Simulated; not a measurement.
Abridged output of a molecular run:

```
Functional definition: HF
1310 factors; integrals over basis functions are off by at most 1.1e-3 eV
mean field evaluation 1: about -7227.3144 eV, gradient 4.1e1 eV
mean field evaluation 2: about -7227.6020 eV, gradient 4.2e1 eV
mean field evaluation 4: about -7231.1606 eV, gradient 5.3e0 eV
mean field evaluation 8: about -7231.2495 eV, gradient 5.1e-1 eV
mean field evaluation 16: about -7231.2521 eV, gradient 9.9e-6 eV
mean field -7231.25211752 eV, -265.7436138001 hartree, gradient 9.9e-6 eV, S^2 0.000000; 0 other end points of the search recorded, 0 dependent functions left out
5 core orbitals not correlated: weight in the atoms' cores, before any rotation towards them, 1.000 or more for the frozen orbitals, at most 0.000 for the correlated occupied ones
reference -7231.25211752 eV, -265.7436138001 hartree; 14, 14 occupied and 192, 192 virtual orbitals, 1310 factors
second order -25.75547667 eV of doubles, -0.00000000 eV of singles
cycle   1  -25.32692720 eV  change    4.3e-1 eV  update   1.3e-1
cycle   2  -26.00625292 eV  change   -6.8e-1 eV  update   4.3e-2
cycle   3  -26.18837907 eV  change   -1.8e-1 eV  update   2.4e-2
cycle   4  -26.16987466 eV  change    1.9e-2 eV  update   7.7e-3
cycle   5  -26.16306053 eV  change    6.8e-3 eV  update   3.7e-3
cycle   6  -26.16562022 eV  change   -2.6e-3 eV  update   1.1e-3
cycle   7  -26.16529147 eV  change    3.3e-4 eV  update   4.8e-4
cycle   8  -26.16500528 eV  change    2.9e-4 eV  update   1.5e-4
cycle   9  -26.16512968 eV  change   -1.2e-4 eV  update   7.1e-5
cycle  10  -26.16514135 eV  change   -1.2e-5 eV  update   3.3e-5
perturbative correction -1.21695261 eV, -0.0447221837 hartree
Total energy: -7258.63421148 eV, -266.7498871928 hartree
```

Its atoms:

Cartesian coordinates in Å:
```
O -0.677 -1.331 -0.932
C -1.092 -0.232 -0.549
C -0.305 0.679 0.218
C 0.968 0.324 0.546
O 1.513 -0.810 0.196
H -2.121 0.068 -0.809
H -0.708 1.630 0.532
H 1.622 0.969 1.127
H 0.800 -1.296 -0.329
```

Question: Which basis set was used?
A. cc-pV(Q+d)Z
B. def2-SVPD
C. def2-TZVPP
D. def2-SVP

Answer: C. It gives 211 functions.

Question: Write the keys of the input that set method, charge and spin (a neutral closed shell needs none for the last two).

Answer: 
```yaml
correlation: {method: ccsd_t}
```

Wall times of runs on this molecule (9 atoms): CCSD(T)/def2-SVP single point, 3 s; CCSD(T)/def2-TZVPP single point, 42 s. They ran on 2 threads (processor not recorded). The program was a development build.
